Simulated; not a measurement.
Input file:

```yaml
crystal:
  periodic: [false, false, false]
  atoms:
    - {symbol: B, position_ang: [0.000000, 0.000000, 0.180933]}
    - {symbol: S, position_ang: [0.000000, 0.000000, -1.416867]}
    - {symbol: H, position_ang: [0.000000, 0.000000, 1.235933]}
basis:
  gaussian: {orbitals: def2-SVP}
magnetization: {spin_polarized: true, initial_magnetization: 0}
correlation: {method: ccsd, electrons: outside_noble_gas}
accuracy: high
scf: {omitted_lower_state_checks: [cluster_reference]}
```

```sh
$ dft run in.yaml --threads 1 --pin off --events-out ev --progress --plain --max-ram 2393MiB
```

Output:

```
these checks for a lower state are left out or cut short: cluster_reference
668 factors; integrals over basis functions are off by at most 3.8e-9 eV
mean field evaluation 1: about -11500.2160 eV, gradient 9.9e0 eV
mean field evaluation 2: about -11500.2735 eV, gradient 9.9e0 eV
mean field evaluation 4: about -11501.0699 eV, gradient 1.3e0 eV
mean field evaluation 8: about -11501.0853 eV, gradient 1.1e-3 eV
mean field evaluation 16: about -11500.6883 eV, gradient 2.3e0 eV
mean field -11501.08533627 eV, -422.6570903923 hartree, gradient 1.3e-8 eV, S^2 0.000000; 2 other end points of the search recorded, 0 dependent functions left out
6 core orbitals not correlated: weight in the atoms' cores, before any rotation towards them, 1.000 or more for the frozen orbitals, at most 0.000 for the correlated occupied ones
reference -11501.08533627 eV, -422.6570903923 hartree; 5, 5 occupied and 26, 26 virtual orbitals, 668 factors
second order -5.59538310 eV of doubles, -0.00000000 eV of singles
cycle   1  -5.89589866 eV  change   -3.0e-1 eV  update   8.3e-2
cycle   2  -6.09934517 eV  change   -2.0e-1 eV  update   2.5e-2
cycle   3  -6.16079363 eV  change   -6.1e-2 eV  update   1.6e-2
cycle   4  -6.15625023 eV  change    4.5e-3 eV  update   3.6e-3
cycle   5  -6.15592602 eV  change    3.2e-4 eV  update   1.0e-3
cycle   6  -6.15585487 eV  change    7.1e-5 eV  update   2.0e-4
cycle   7  -6.15589658 eV  change   -4.2e-5 eV  update   4.7e-5
cycle   8  -6.15590238 eV  change   -5.8e-6 eV  update   1.4e-5
cycle   9  -6.15589765 eV  change    4.7e-6 eV  update   3.4e-6
cycle  10  -6.15589805 eV  change   -4.0e-7 eV  update   8.8e-7
cycle  11  -6.15589828 eV  change   -2.3e-7 eV  update   1.9e-7
cycle  12  -6.15589814 eV  change    1.4e-7 eV  update   5.6e-8
cycle  13  -6.15589815 eV  change   -5.2e-9 eV  update   2.4e-8
cycle  14  -6.15589721 eV  change    9.3e-7 eV  update   1.4e-7
cycle  15  -6.15589718 eV  change    3.6e-8 eV  update   4.6e-8
cycle  16  -6.15589713 eV  change    4.9e-8 eV  update   1.5e-8
cycle  17  -6.15589712 eV  change    4.9e-9 eV  update   4.2e-9
cycle  18  -6.15589712 eV  change    2.0e-9 eV  update  9.8e-10
cycle  19  -6.15589712 eV  change   5.4e-10 eV  update  4.0e-10
Total energy: -11507.24123339 eV, -422.8833154388 hartree
Checks for a lower state left out: cluster_reference
```

Ran on 1 thread of Arm Neoverse V2, shared host: 0.78 s wall, 0.17 GiB peak host memory.
